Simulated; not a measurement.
# Pyrite RuSe2

All values below come from LDA (plane waves, PAW).

Settings: plane-wave cutoff 520 eV, 6×6×6 k mesh, Fermi–Dirac smearing 0.01 eV, no spin polarisation, scalar-relativistic PAW data made under PBE.

Cell: measured lattice: a = b = c = 5.934 Å, α = β = γ = 90.00°.

```yaml
band_gap: 0.32 eV
smallest_direct_gap_on_the_k_points_sampled: 0.69 eV
```

Note: cell and atoms aren't relaxed at this level (largest force component 0.17 eV/Å, pressure -4.2 GPa).

Spin–orbit coupling is not included.

Computed values are for the static lattice.

Cost on a shared machine: roughly 3 core-minutes.

The program is a code for electronic structure.
